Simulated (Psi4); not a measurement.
# BNH4 (SMILES BN) at HF/3-21G, part 2 of 2

Psi4 1.11. The steps go on from the part before.

## (3) The distorted shape, same level

File job.json:

```json
{
  "schema_name": "qcschema_input",
  "schema_version": 1,
  "molecule": {
    "schema_name": "qcschema_molecule",
    "schema_version": 2,
    "symbols": ["B", "N", "H", "H", "H", "H"],
    "geometry": [-0.3200289, -1.66898155, -0.05869678, 0.27608899, 1.28010048, 0.02040904, 0.34893415, -2.96986901, 1.66681214, -1.42325101, -2.51765755, -1.84184235, -0.2297907, 2.48253321, -1.36211459, 1.19430691, 2.11913888, 1.45754576],
    "molecular_charge": 0,
    "molecular_multiplicity": 1,
    "fix_symmetry": "c1",
    "fix_com": true,
    "fix_orientation": true
  },
  "driver": "gradient",
  "model": {
    "method": "scf",
    "basis": "3-21G"
  },
  "keywords": {
    "reference": "rhf",
    "puream": true,
    "e_convergence": 1e-09,
    "d_convergence": 1e-08,
    "scf_type": "pk",
    "scf_properties": ["MAYER_INDICES", "MULLIKEN_CHARGES", "DIPOLE"]
  }
}
```

Command:

```
$ psi4 --qcschema job.json -n 1 --memory 1600MB
```

stdout:

```text
Psi4 1.11 release

gradient() will perform analytic gradient computation.

   => Loading Basis Set <=

    Name: 3-21G
    Role: ORBITAL
    Keyword: BASIS

         ---------------------------------------------------------
                                   SCF
                              RHF Reference
                        1 Threads,   1525 MiB Core
         ---------------------------------------------------------

  ==> Geometry <==

    Molecular point group: c1
    Full point group: C1

    Geometry (in Bohr), charge = 0, multiplicity = 1:

       Center              X                  Y                   Z               Mass
    ------------   -----------------  -----------------  -----------------  -----------------
         B           -0.320028900000    -1.668981550000    -0.058696780000    11.009305360000
         N            0.276088990000     1.280100480000     0.020409040000    14.003074004430
         H            0.348934150000    -2.969869010000     1.666812140000     1.007825032230
         H           -1.423251010000    -2.517657550000    -1.841842350000     1.007825032230
         H           -0.229790700000     2.482533210000    -1.362114590000     1.007825032230
         H            1.194306910000     2.119138880000     1.457545760000     1.007825032230

  Running in c1 symmetry.

  Rotational constants: A =      4.63143  B =      0.72735  C =      0.62880 [cm^-1]
  Rotational constants: A = 138846.72588  B =  21805.34922  C =  18851.00462 [MHz]
  Nuclear repulsion =   30.057889288137599

  Charge       = 0
  Multiplicity = 1
  Electrons    = 16
  Nalpha       = 8
  Nbeta        = 8

  ==> Algorithm <==

  SCF Algorithm Type is PK.
  DIIS enabled.
  MOM disabled.
  Fractional occupation disabled.
  Guess Type is SAD.
  Energy threshold   = 1.00e-09
  Density threshold  = 1.00e-08
  Integral threshold = 1.00e-12

  ==> Primary Basis <==

  Basis Set: 3-21G
    Blend: 3-21G
    Number of shells: 18
    Number of basis functions: 26
    Number of Cartesian functions: 26
    Spherical Harmonics?: true
    Max angular momentum: 1

  ==> Integral Setup <==

  Using in-core PK algorithm.
   Calculation information:
      Number of atoms:                   6
      Number of AO shells:              18
      Number of primitives:             30
      Number of atomic orbitals:        26
      Number of basis functions:        26

      Integral cutoff                 1.00e-12
      Number of threads:                 1

  Performing in-core PK
  Using 123552 doubles for integral storage.
  We computed 14638 shell quartets total.
  Whereas there are 14706 unique shell quartets.

  ==> DiskJK: Disk-Based J/K Matrices <==

    J tasked:                  Yes
    K tasked:                  Yes
    wK tasked:                  No
    Memory [MiB]:             1144
    Schwarz Cutoff:          1E-12

  Minimum eigenvalue in the overlap matrix is 3.9846137562E-02.
  Reciprocal condition number of the overlap matrix is 1.0742062811E-02.
    Using symmetric orthogonalization.

  ==> Pre-Iterations <==

  SCF Guess: Superposition of Atomic Densities via on-the-fly atomic UHF (no occupation information).

   -------------------------
    Irrep   Nso     Nmo
   -------------------------
     A         26      26
   -------------------------
    Total      26      26
   -------------------------

  ==> Iterations <==

                        Total Energy        Delta E     RMS |[F,P]|

   @RHF iter SAD:   -80.01920093978417   -8.00192e+01   0.00000e+00
   @RHF iter   1:   -80.98306767672109   -9.63867e-01   1.06579e-02 ADIIS/DIIS
   @RHF iter   2:   -81.01152921294265   -2.84615e-02   5.54928e-03 ADIIS/DIIS
   @RHF iter   3:   -81.01996094846029   -8.43174e-03   8.99155e-04 ADIIS/DIIS
   @RHF iter   4:   -81.02031948925307   -3.58541e-04   1.25888e-04 ADIIS/DIIS
   @RHF iter   5:   -81.02033400885227   -1.45196e-05   4.27281e-05 DIIS
   @RHF iter   6:   -81.02033622280250   -2.21395e-06   1.42829e-05 DIIS
   @RHF iter   7:   -81.02033648576393   -2.62961e-07   2.01394e-06 DIIS
   @RHF iter   8:   -81.02033649115019   -5.38625e-09   3.14424e-07 DIIS
   @RHF iter   9:   -81.02033649125340   -1.03213e-10   3.36029e-08 DIIS
   @RHF iter  10:   -81.02033649125394   -5.40012e-13   3.05866e-09 DIIS
  Energy and wave function converged.

  ==> Post-Iterations <==

    Orbital Energies [Eh]
    ---------------------

    Doubly Occupied:

       1A    -15.468772     2A     -7.582627     3A     -1.109265
       4A     -0.688996     5A     -0.648918     6A     -0.529897
       7A     -0.478961     8A     -0.397042

    Virtual:

       9A      0.138703    10A      0.264056    11A      0.346228
      12A      0.346417    13A      0.392246    14A      0.408338
      15A      0.621553    16A      0.693962    17A      0.696173
      18A      0.844824    19A      1.252234    20A      1.373687
      21A      1.376288    22A      1.434467    23A      1.456732
      24A      1.686933    25A      1.735406    26A      2.615227

    Final Occupation by Irrep:
              A
    DOCC [     8 ]
    NA   [     8 ]
    NB   [     8 ]

  @RHF Final Energy:   -81.02033649125394

   => Energetics <=

    Nuclear Repulsion Energy =             30.0578892881375985
    One-Electron Energy =                -168.3474939932047505
    Two-Electron Energy =                  57.2692682138132128
    Total Energy =                        -81.0203364912539428

Computation Completed

Properties will be evaluated at   0.000000,   0.000000,   0.000000 [a0]

Properties computed using the SCF density matrix

 Multipole Moments:

 ------------------------------------------------------------------------------------
     Multipole            Electronic (a.u.)      Nuclear  (a.u.)        Total (a.u.)
 ------------------------------------------------------------------------------------

 L = 1.  Multiply by 2.5417464519 to convert [e a0] to [Debye]
 Dipole X            :         -0.1231094            0.2226778            0.0995684
 Dipole Y            :          0.7633596           -0.2700589            0.4933008
 Dipole Z            :          0.2434400           -0.2302197            0.0132203
 Magnitude           :                                                    0.5034226

 ------------------------------------------------------------------------------------
  Mulliken Charges: (a.u.)
   Center  Symbol    Alpha    Beta     Spin     Total
       1     B     2.30013  2.30013  0.00000  0.39975
       2     N     3.95265  3.95265  0.00000 -0.90530
       3     H     0.53411  0.53411  0.00000 -0.06822
       4     H     0.53411  0.53411  0.00000 -0.06822
       5     H     0.33951  0.33951  0.00000  0.32098
       6     H     0.33950  0.33950  0.00000  0.32101

   Total alpha =  8.00000, Total beta =  8.00000, Total charge =  0.00000

  Mayer Bond Indices:

  Irrep: 1 Size: 6 x 6

                 1                   2                   3                   4                   5

    1     0.00000000000000     1.14706325749203     0.98114212288676     0.98114162293495     0.00201090246202
    2     1.14706325749203     0.00000000000000    -0.00351420595697    -0.00351345299689     0.85840397051895
    3     0.98114212288676    -0.00351420595697     0.00000000000000    -0.00575762643604     0.00353552959891
    4     0.98114162293495    -0.00351345299689    -0.00575762643604     0.00000000000000     0.00016312906225
    5     0.00201090246202     0.85840397051895     0.00353552959891     0.00016312906225     0.00000000000000
    6     0.00201248047894     0.85838287597044     0.00016301308379     0.00353462422163     0.00115228052904

                 6

    1     0.00201248047894
    2     0.85838287597044
    3     0.00016301308379
    4     0.00353462422163
    5     0.00115228052904
    6     0.00000000000000

  Atomic Valences:

 #  #
 Irrep: 1
      1:    3.113370386254698
      2:    2.856822445027566
      3:    0.975568833176457
      4:    0.975568296785901
      5:    0.865265812171170
      6:    0.865245274283843

	total time  =          0 seconds =       0.00 minutes

         ------------------------------------------------------------
                                   SCF GRAD
         ------------------------------------------------------------

  ==> Geometry <==

    Molecular point group: c1
    Full point group: C1

    Geometry (in Bohr), charge = 0, multiplicity = 1:

       Center              X                  Y                   Z               Mass
    ------------   -----------------  -----------------  -----------------  -----------------
         B           -0.320028900000    -1.668981550000    -0.058696780000    11.009305360000
         N            0.276088990000     1.280100480000     0.020409040000    14.003074004430
         H            0.348934150000    -2.969869010000     1.666812140000     1.007825032230
         H           -1.423251010000    -2.517657550000    -1.841842350000     1.007825032230
         H           -0.229790700000     2.482533210000    -1.362114590000     1.007825032230
         H            1.194306910000     2.119138880000     1.457545760000     1.007825032230

  Nuclear repulsion =   30.057889288137599

  ==> Basis Set <==

  Basis Set: 3-21G
    Blend: 3-21G
    Number of shells: 18
    Number of basis functions: 26
    Number of Cartesian functions: 26
    Spherical Harmonics?: true
    Max angular momentum: 1

  ==> DirectJKGrad: Integral-Direct SCF Gradients <==

    Gradient:                    1
    J tasked:                  Yes
    K tasked:                  Yes
    wK tasked:                  No
    Integrals threads:           1
    Schwarz Cutoff:          1E-12

  -Total Gradient:
     Atom            X                  Y                   Z
    ------   -----------------  -----------------  -----------------
       1       -0.019265200965    -0.095219858095    -0.002568606708
       2        0.018559662144     0.091605504742     0.002527497885
       3        0.000535522954    -0.005446106382     0.002937637047
       4       -0.002564860639    -0.004653308076    -0.003199597005
       5        0.000253445095     0.007161819184    -0.002062486709
       6        0.002481431411     0.006551948628     0.002365555490

	total time  =          0 seconds =       0.00 minutes

    Psi4 run time: 0:00:00.61
```

The result, in JSON:

```text
{
 "driver": "gradient",
 "model": {
  "method": "scf",
  "basis": "3-21G"
 },
 "success": true,
 "return_result": [-0.019265200965373114, -0.09521985809527855, -0.0025686067080910513, 0.01855966214431994, 0.09160550474205756, 0.002527497885381878, 0.0005355229540249945, -0.005446106382494459, 0.002937637046888597, -0.0025648606388431056, -0.004653308076443846, -0.0031995970047888622, 0.00025344509513766655, 0.0071618191839719625, -0.002062486709369149, 0.0024814314106976765, 0.006551948628322979, 0.002365555489981186],
 "properties": {
  "calcinfo_nbasis": 26,
  "calcinfo_nmo": 26,
  "calcinfo_nalpha": 8,
  "calcinfo_nbeta": 8,
  "calcinfo_natom": 6,
  "nuclear_repulsion_energy": 30.0578892881376,
  "return_energy": -81.02033649125394,
  "return_gradient": [-0.019265200965373114, -0.09521985809527855, -0.0025686067080910513, 0.01855966214431994, 0.09160550474205756, 0.002527497885381878, 0.0005355229540249945, -0.005446106382494459, 0.002937637046888597, -0.0025648606388431056, -0.004653308076443846, -0.0031995970047888622, 0.00025344509513766655, 0.0071618191839719625, -0.002062486709369149, 0.0024814314106976765, 0.006551948628322979, 0.002365555489981186],
  "scf_one_electron_energy": -168.34749399320475,
  "scf_two_electron_energy": 57.26926821381321,
  "scf_dipole_moment": [0.0995683788262432, 0.4933007707582493, 0.013220295524727088],
  "scf_total_energy": -81.02033649125394,
  "scf_total_gradient": [-0.019265200965373114, -0.09521985809527855, -0.0025686067080910513, 0.01855966214431994, 0.09160550474205756, 0.002527497885381878, 0.0005355229540249945, -0.005446106382494459, 0.002937637046888597, -0.0025648606388431056, -0.004653308076443846, -0.0031995970047888622, 0.00025344509513766655, 0.0071618191839719625, -0.002062486709369149, 0.0024814314106976765, 0.006551948628322979, 0.002365555489981186],
  "scf_iterations": 10
 }
}
```

Wall time 1.7 s (1 thread of Intel Xeon Platinum 8375C at 2.90GHz (Ice Lake), shared host); peak memory 0.18 GiB.

## (4) Results

What follows sums up all 2 parts.

At HF/3-21G:

| quantity | value |
| --- | --- |
| first shape: total energy | -81.04309 Eh |
| first shape: dipole moment | 2.07 D |
| first shape: HOMO energy | -11.85 eV |
| first shape: LUMO energy | 4.72 eV |
| first shape: HOMO–LUMO gap | 16.58 eV |
| first shape: largest force on an atom | 1.064 eV/Å |
| distorted shape: total energy | -81.02034 Eh |
| distorted shape: dipole moment | 1.28 D |
| distorted shape: HOMO energy | -10.80 eV |
| distorted shape: LUMO energy | 3.77 eV |
| distorted shape: HOMO–LUMO gap | 14.58 eV |
| distorted shape: largest force on an atom | 4.997 eV/Å |
| energy change with the B1–N2 bond stretched from 1.385 to 1.593 Å | 0.619 eV |

**Reading.** With the B1–N2 bond stretched from 1.385 to 1.593 Å the energy rises by 0.62 eV (14.3 kcal/mol). The first shape isn't relaxed at this level, so the change isn't measured from a minimum. The largest force (first shape) is 1.06 eV/Å: the shape isn't a stationary point for this species at this level. Mulliken charges (first shape) run from -0.89 on N2 to +0.38 on B1; they depend strongly on the basis. Mulliken charges (distorted shape) run from -0.91 on N2 to +0.40 on B1.
